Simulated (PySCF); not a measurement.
An unknown is described by computed data only.

Formula: C3H7NO2.

| Item | Value |
| --- | --- |
| 1H NMR | chemical shifts (computed TMS as zero) by class: 4.16 (1 H), 1.45 (6 H) ppm [GIAO PBE0/pcSseg-1] |
| 13C NMR | chemical shifts (computed TMS as zero) by class: 80.2 (1 C), 22.5 (2 C) ppm [GIAO PBE0/pcSseg-1] |
| Rotational structure | rotational constants A, B, C: 5.192, 2.934, 2.735 GHz [PBE0-D3(BJ)/def2-SVP] |
| Polarisability | 55.1 au [B3LYP/def2-SVPD] |
| XPS | C1s 291.4 (×2), C1s 292.4, N1s 411.7, O1s 538.9 (×2) eV [ΔSCF SCAN, pcX-2 on the ionised atom, pcseg-1 elsewhere, spin-free X2C] |
| UV, strongest line | among the 10 lowest singlet transitions: S4 at 7.05 eV (176 nm, f = 0.097) [TDDFT B3LYP/def2-SVPD] |
| NMR, other nuclei | isotropic shieldings of nuclei other than C and H, by class: -163 (1 N), -325 (2 O) ppm [GIAO PBE0/pcSseg-1] |
| Valence photoelectron | vertical ionisation energy: 10.97 eV [ΔSCF B3LYP/def2-SVPD] |
| Dipole | 3.87 D [B3LYP/def2-SVPD] |

Electronic properties: PySCF, gas phase, density fitting. Levels stand in brackets. Isolated species at its PBE0-D3(BJ)/def2-SVP geometry (one conformer only). Each NMR value is the plain mean over a class of atoms that symmetry, rotation or inversion makes alike.

Q: What is the compound? Reason from the data.

A: Numbering: `[CH3:1][CH:2]([CH3:3])[N+:4](=[O:5])[O-:6]`. 3 carbons fall into 2 classes; from least to most shielded: sp3 carbon bound to nitrogen [C2] (80.2 ppm), methyl carbon [C1/C3] (22.5 ppm, 2 C). Hydrogen classes from least to most shielded: 1 H on an sp3 carbon bound to nitrogen, C2 (4.16 ppm), 6 H on 2 methyl carbons, C1/C3 (1.45 ppm, a mean of values up to 0.7 ppm apart in this geometry). The other shieldings belong to: -163 ppm, nitro nitrogen [N4]; -325 ppm, nitro oxygen [O5/O6]. The core levels belong to: C1s 291.4 eV, methyl carbon [C1/C3]; C1s 292.4 eV, sp3 carbon bound to nitrogen [C2]; N1s 411.7 eV, nitro nitrogen [N4]; O1s 538.9 eV, nitro oxygen [O5/O6]. One atom of each topological class was ionised and stands for its class. The first electron is taken from the HOMO, whose largest Löwdin shares are 0.63 on a nitro oxygen, 0.21 on a nitro oxygen, 0.05 on the nitro nitrogen and 0.05 on the sp3 carbon bound to nitrogen. The optimised geometry has point group Cs and is an asymmetric top. Structure: `CC(C)[N+](=O)[O-]`. Computed isomers that give other values at the same levels: `COCC(N)=O` (13C chemical shifts (computed TMS as zero) by class: 168.2 (1 C), 73.2 (1 C), 58.6 (1 C) ppm); `CCC[N+](=O)[O-]` (rotational constant A: 6.651 GHz; this holds for the one conformer computed). The assignments are read from this structure; whether some other isomer fits the data as well wasn't checked.

The values belong to the conformer `[CH3:1][CH:2]([CH3:3])[N+:4](=[O:5])[O-:6]`: C1–C2–N4–O5 -119°.

Cost: 6 timed runs behind this (inputs of 13 atoms) needed 8 s to 5.1 min of wall time each (median 48 s), on one thread of Intel Xeon Platinum 8375C (where recorded). Of these: PBE0/pcSseg-1 NMR shielding (2 runs), 8 to 24 s each; PBE0-D3(BJ)/def2-SVP geometry optimisation (2 runs), 43 to 73 s each; TDDFT B3LYP/def2-SVPD, 5.1 min. Each time covers all that its run computed. Some hosts were shared, so the times are rough.
